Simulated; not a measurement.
C$_{2}$H$_{3}$F$_{2}$, SMILES `[CH2]C(F)F` radical, relaxed with UKS PBE-D4/def2-SVP from a rough embedded geometry. The force threshold is 0.03 eV/Å; the program also tests the step.

The species carries charge 0 and has multiplicity 2.

Start:

```xyz
7

C    -0.298   -0.685    0.367
C     0.245    0.482   -0.216
F     0.762    0.182   -1.414
F    -0.641    1.429   -0.415
H    -1.210   -0.622    1.046
H     0.097   -1.708    0.203
H     1.046    0.921    0.430
```

Question: By how much does the energy fall, and how many steps does the optimiser take? (Estimate.)

Answer: the program gave: 0.28 eV, in 3 steps.

Question: Which bonds change most? (Best estimate.)

Answer: Computed: C1–C2 from 1.412 to 1.484 Å; C2–F4 from 1.312 to 1.371 Å; C1–H5 from 1.139 to 1.099 Å; C2–F3 from 1.339 to 1.374 Å.

Question: Give the relaxed structure. (Estimate.)

Answer: the program gave:
```xyz
7

C    -0.370   -0.730    0.361
C     0.252    0.483   -0.227
F     0.818    0.196   -1.446
F    -0.681    1.472   -0.402
H    -1.205   -0.623    1.068
H     0.118   -1.706    0.229
H     1.067    0.908    0.417
```
